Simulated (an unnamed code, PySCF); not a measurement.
Molecule: CH$_{5}$FNSi (charge 0, doublet). It need not be the lowest isomer of its formula. 
Coordinates optimised at B3LYP-D3(BJ)/def2-TZVP (unnamed code):
```
Si
F 1 1.6120
N 1 1.7320 2 114.07
H 3 1.0206 1 118.61 2 2.16
H 1 1.4796 2 106.74 3 116.46
C 1 1.8585 5 113.03 2 -119.05
H 6 1.0909 1 110.33 5 -59.02
H 6 1.0912 7 108.37 1 121.71
H 6 1.0917 7 108.69 8 117.55
```
Charge 0, spin multiplicity 2.


Wanted: enthalpy of formation at 298 K (from the atomisation energy, B3LYP-D3(BJ)/def2-TZVP harmonic zero-point and thermal terms from the unnamed code, and the atoms' enthalpies of formation in the G2/97 table, which holds older values for B and Si; no spin-orbit terms, and no core term in the frozen-core levels), in kJ/mol. Valence correlation only, unless marked. UHF or UKS for open shells. Spin-orbit coupling is left out. No relativistic terms. The coupled-cluster limit lacks core correlation, which all-electron functionals hold. Basis-set limits of correlation are two-point, X^-3; Hartree-Fock from the larger set. [CCSD(T)-MP2]/basis is that difference in the basis named.

```csv
level,program,enthalpy of formation at 298 K (kJ/mol)
HF-D3(BJ)/def2-TZVPD,PySCF + dftd3,436.2
PBE/def2-TZVPD,unnamed code,-316.6
PBE-D3(BJ)/def2-TZVPD,unnamed code + dftd3,-331.8
PBE-D4/def2-TZVPD,unnamed code + dftd4,-331.3
BLYP-D4/def2-TZVPD,unnamed code + dftd4,-294.4
B97M-V/def2-TZVPD,unnamed code,-298.0
B3LYP-D3(BJ)/def2-TZVPD,unnamed code + dftd3,-300.2
```

### Question
What does RI-MP2/CBS(cc-pV(T+d)Z,cc-pV(Q+d)Z)+[CCSD(T)-MP2]/cc-pV(T+d)Z (unnamed code) give?

### Answer
-293.3 kJ/mol
